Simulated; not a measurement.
Input (PBE0/def2-TZVP):

Input:
```yaml
crystal:
  periodic: [false, false, false]
  atoms:
    - {symbol: C, position_ang: [-0.00000000, 0.00000000, -0.00000000]}
    - {symbol: H, position_ang: [0.62054657, 0.62688914, 0.63896175]}
    - {symbol: H, position_ang: [-0.64285838, -0.62489528, 0.61852983]}
    - {symbol: H, position_ang: [0.63693263, -0.63278043, -0.61664082]}
    - {symbol: H, position_ang: [-0.61462083, 0.63078657, -0.64085076]}
basis:
  gaussian:
    orbitals: def2-TZVP
hamiltonian:
  xc: {name: PBE0}
relax: {f_tol: 0.003, max_steps: 100}
```

End of the output:

```
Functional definition: PBE0
integrals: 0.01 GiB planned
356 factors; their error is unknown
mean field: 0.09 GiB planned
mean field evaluation 1: about -1096.8536 eV, gradient 4.5e1 eV
mean field evaluation 2: about -1096.2120 eV, gradient 4.5e1 eV
mean field evaluation 4: about -1101.3635 eV, gradient 5.3e-2 eV
mean field evaluation 8: about -1101.3564 eV, gradient 8.3e-4 eV
mean field -1101.35637877 eV, -40.4741003936 hartree, gradient 1.7e-5 eV, S^2 0.000000; 0 other end points of the search recorded, 0 dependent functions left out
the calculation of the forces begins
reference -1101.35639867 eV, -40.4741011248 hartree; 5, 5 occupied and 50, 50 virtual orbitals, 356 factors
relax step   1: F+E_penalty+E_count = -1101.35637877 eV  Δ(F+E_penalty+E_count) = +0.000e0 eV  max|allowed force component| = 9.092e-3 eV/Å  Δτ_max = 0.0000 Å  (21 SCF iters, accepted)
these checks for a lower state are left out or cut short: starts, cluster_reference, orbital_swaps, neighbouring_geometries, increment
integrals: 0.01 GiB planned
356 factors; their error is unknown
mean field: 0.09 GiB planned
mean field evaluation 16: about -1101.3563 eV, gradient 2.3e-1 eV
mean field -1101.35639157 eV, -40.4741008639 hartree, gradient 2.2e-5 eV, S^2 0.000000; 0 other end points of the search recorded, 0 dependent functions left out
the calculation of the forces begins
reference -1101.35641147 eV, -40.4741015953 hartree; 5, 5 occupied and 50, 50 virtual orbitals, 356 factors
relax step   2: F+E_penalty+E_count = -1101.35639157 eV  Δ(F+E_penalty+E_count) = -1.280e-5 eV  max|allowed force component| = 2.413e-3 eV/Å  Δτ_max = 0.0003 Å  (23 SCF iters, accepted)
integrals: 0.01 GiB planned
356 factors; their error is unknown
mean field: 0.09 GiB planned
mean field evaluation 32: about -1101.3635 eV, gradient 5.3e-2 eV
mean field -1101.35639157 eV, -40.4741008639 hartree, gradient 2.2e-5 eV, S^2 0.000000; 1 other end points of the search recorded, 0 dependent functions left out
the calculation of the forces begins
reference -1101.35641147 eV, -40.4741015953 hartree; 5, 5 occupied and 50, 50 virtual orbitals, 356 factors
Total energy: -1101.35641147 eV, -40.4741015953 hartree
Atom 0 at     0.000000    -0.000000    -0.000000 Å, force     0.000000    -0.000000    -0.000001 eV/Å
Atom 1 at     0.620734     0.627078     0.639154 Å, force     0.002329     0.002353     0.002398 eV/Å
Atom 2 at    -0.643052    -0.625084     0.618716 Å, force    -0.002413    -0.002345     0.002321 eV/Å
Atom 3 at     0.637125    -0.632971    -0.616827 Å, force     0.002390    -0.002374    -0.002314 eV/Å
Atom 4 at    -0.614806     0.630977    -0.641044 Å, force    -0.002306     0.002367    -0.002405 eV/Å
Dipole moment:    -0.000000     0.000000     0.000000 e Å
```
